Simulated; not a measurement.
We consider hcp Ti, described by LDA (plane waves, PAW).

Run with plane-wave cutoff 520 eV, 24×24×14 k mesh (along the axes of the cell as run), Fermi–Dirac smearing of width 0.031 eV (set automatically), no spin polarisation, scalar-relativistic PAW data made under PBE.

Computed at the level's own relaxed cell.

Hill averages of the elastic tensor: K = 127.0 GPa, G = 42.5 GPa. Volume 16.105 Å³/atom, mean atomic mass 47.867 u.

Problem. Work out the density, the sound velocities of a polycrystal and the elastic Debye temperature, and Pugh's ratio at this level.

Solution. ρ = 1.66054 × 47.867/16.105 = 4.935 g/cm³. v_l = √[(K + 4G/3)/ρ] = 6.101 km/s and v_t = √(G/ρ) = 2.935 km/s. The mean follows from 3/v_m³ = 1/v_l³ + 2/v_t³: v_m = 3.300 km/s. Θ_D = (ħ/k_B) v_m (6π²/V)^(1/3) = 76.38 K Å s/km × 3.300 × 1.5435 Å⁻¹ = 389 K, counting all atoms of the cell. K/G = 2.99, to be set beside Pugh's rough bound of 1.75 between brittle and ductile metals.
